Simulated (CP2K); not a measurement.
# GFN2-xTB run of doublet [CH3FO2]−

Aim: energy and forces of doublet [CH3FO2]−. 

The results are computed with CP2K 2026.2.

3 further runs of the same task are left out: 3 set aside as unsound or not needed.

### Step 1. Starting point

[CH3FO2]− has 7 atoms, charge -1, and is taken as a doublet. As SMILES of the parent species, `OC(O)F`. The shape is that of a GFN2-xTB optimisation. This is one conformer, not always the lowest. That shape belongs to the parent species and isn't relaxed for this state.

Bond lengths: O1–C2 1.378 Å, C2–O3 1.360 Å, C2–F4 1.365 Å, O1–H5 0.963 Å, C2–H6 1.103 Å, O3–H7 0.968 Å. Angles: O1–C2–O3 113.9°, O1–C2–F4 105.2°, O3–C2–F4 110.1°, O1–C2–H6 113.1°, O3–C2–H6 107.5°, F4–C2–H6 106.9°, C2–O1–H5 109.8°, C2–O3–H7 109.6°.

### Step 2. Energy and forces at GFN2-xTB

File molecule.inp:

```
&FORCE_EVAL
 METHOD QUICKSTEP
 &DFT
  CHARGE -1
  MULTIPLICITY 2
  UNRESTRICTED_KOHN_SHAM T
  ! Quickstep
  &QS
   METHOD XTB
   EPS_DEFAULT 1.0E-10
   &XTB
    GFN_TYPE TBLITE
    &TBLITE
     METHOD GFN2
    &END TBLITE
    CHECK_ATOMIC_CHARGES F
   &END XTB
  &END QS
  ! isolated system
  &POISSON
   PERIODIC NONE
   POISSON_SOLVER ANALYTIC
  &END POISSON
  &SCF
   SCF_GUESS ATOMIC
   EPS_SCF 1.0E-07
   MAX_SCF 150
   ADDED_MOS 4
   &DIAGONALIZATION
    ALGORITHM STANDARD
   &END DIAGONALIZATION
   &MIXING
    METHOD DIRECT_P_MIXING
    ALPHA 0.4
   &END MIXING
   &SMEAR ON
    METHOD FERMI_DIRAC
    ELECTRONIC_TEMPERATURE [K] 300
   &END SMEAR
  &END SCF
  &PRINT
   &MOMENTS
    PERIODIC F
    REFERENCE COM
    MAX_MOMENT 1
   &END MOMENTS
   &MO ON
    ENERGIES T
    OCCUPATION_NUMBERS T
    NDIGITS 6
    &EACH
     QS_SCF 0
    &END EACH
    ADD_LAST NUMERIC
   &END MO
   &HIRSHFELD OFF
   &END HIRSHFELD
  &END PRINT
 &END DFT
 &SUBSYS
  &CELL
   ABC 12.4 12.4 12.3
   PERIODIC NONE
  &END CELL
  &COORD
   O     -0.674730     0.137450    -0.995650
   C     -0.230560    -0.068350     0.292970
   O      1.099880     0.157520     0.458640
   F     -0.522120    -1.373750     0.567160
   H     -0.510770     1.049500    -1.255920
   H     -0.765920     0.543780     1.038380
   H      1.604220    -0.446140    -0.105570
  &END COORD
  &TOPOLOGY
   &CENTER_COORDINATES
   &END CENTER_COORDINATES
  &END TOPOLOGY
 &END SUBSYS
 &PRINT
  &FORCES ON
  &END FORCES
 &END PRINT
&END FORCE_EVAL
&GLOBAL
 PROJECT_NAME molecule
 RUN_TYPE ENERGY_FORCE
 PRINT_LEVEL MEDIUM
&END GLOBAL
```

Command:

```console
$ OMP_NUM_THREADS=1 cp2k.psmp -i molecule.inp -o molecule.out
```

The log of the run:

```text
CP2K| version string:                                       CP2K version 2026.2
[...]
 GLOBAL| Method name                                                        CP2K
[...]
 GLOBAL| Run type                                                   ENERGY_FORCE
[...]
                             - Atoms:                                          7
[...]
                             - Spherical basis functions:                     19
[...]
 Number of electrons:                                                         14
[...]
  *** SCF run converged in    15 steps ***
[...]
  Fermi energy:                                                 0.29826511011847
[...]
 TB_DIPOLE| Moment [Debye]          0.48506846      -0.02541209       0.23774742
 TB_DIPOLE| Derivative [a.u.]       0.00000000       0.00000000       0.00000000
[...]
 ENERGY| Total FORCE_EVAL ( QS ) energy [hartree]            -16.371380544430583
 FORCES| Atomic forces [hartree/bohr]
 FORCES|   Atom     x               y               z               |f|
 FORCES|      1 -1.51107190E-02 -1.81819855E-01  1.06792185E-01   2.11403321E-01
 FORCES|      2  4.21493449E-02  2.46652111E-01 -1.03934764E-01   2.70954363E-01
 FORCES|      3 -9.36206982E-02  7.49933717E-02  7.42397316E-02   1.41068702E-01
 FORCES|      4 -3.87848718E-02 -2.83802817E-01  1.16121844E-01   3.09083464E-01
 FORCES|      5  2.59201429E-02  2.64895282E-01 -1.19926771E-01   2.91931147E-01
 FORCES|      6 -4.89344081E-02 -4.09220777E-03  2.15480917E-02   5.36250195E-02
 FORCES|      7  1.28381209E-01 -1.16825886E-01 -9.48403173E-02   1.97799667E-01
 FORCES| Sum    -5.55111512E-17 -4.16333634E-17  5.55111512E-17
 FORCES| Total atomic force                                       8.88611995E-17
[...]
```

Run time: 1 s. Hardware: 1 thread of Intel Xeon Platinum 8488C (Sapphire Rapids), shared host; peak memory 0.19 GiB.

### Step 3. Summary of results

At GFN2-xTB:

| quantity | value |
| --- | --- |
| total energy | -16.37138 Eh |
| HOMO energy (highest over α and β) | 7.87 eV |
| LUMO energy (lowest over α and β) | 8.36 eV |
| largest force on an atom | 15.894 eV/Å |

**Reading.** The HOMO lies at positive energy, 7.87 eV: the electron is unbound at this level or held by a compact basis; values depend on the basis.
